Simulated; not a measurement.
The input, for the program:

```yaml
crystal:
  periodic: [false, false, false]
  atoms:
    - {symbol: Sc, position_ang: [0.000000, 0.000000, 0.000000]}
    - {symbol: C, position_ang: [0.000000, 0.000000, 1.827800]}
basis:
  gaussian: {orbitals: def2-SVP}
total_charge: 1
magnetization: {spin_polarized: true, initial_magnetization: 4}
hamiltonian: {xc: {name: r2SCAN}}
output: {forces: true}
```

```sh
$ dft run in.yaml --threads 1 --pin off --events-out ev --progress --plain --max-ram 2393MiB
```

Output:

```
540 factors; their error is unknown
mean field evaluation 1: about -21713.1237 eV, gradient 2.8e1 eV
mean field evaluation 2: about -21690.4114 eV, gradient 6.4e1 eV
mean field evaluation 4: about -21717.4991 eV, gradient 1.1e1 eV
mean field evaluation 8: about -21718.3312 eV, gradient 3.1e-1 eV
mean field evaluation 16: about -21718.3834 eV, gradient 1.0e-3 eV
mean field evaluation 32: about -21718.3831 eV, gradient 9.6e-2 eV
mean field evaluation 64: about -21717.5587 eV, gradient 6.2e0 eV
mean field -21718.38341202 eV, -798.1358691426 hartree, gradient 3.7e-5 eV, S^2 6.003152; 11 other end points of the search recorded, 0 dependent functions left out
the calculation of the forces begins
reference -21718.38342353 eV, -798.1358695655 hartree; 15, 11 occupied and 30, 34 virtual orbitals, 540 factors
Total energy: -21718.38342353 eV, -798.1358695655 hartree
Atom 0 at     0.000000     0.000000     0.000000 Å, force    -0.000000     0.000000    -5.126030 eV/Å
Atom 1 at     0.000000     0.000000     1.827800 Å, force     0.000000    -0.000000     5.126030 eV/Å
Dipole moment:    -0.000000    -0.000000    -0.800325 e Å
```

Forces (eV/Å):
```
Sc   0.000  0.000 -5.126
C    0.000  0.000  5.126
```

Ran on 1 thread of Intel Xeon, shared host: 12 s wall, 0.17 GiB peak host memory.
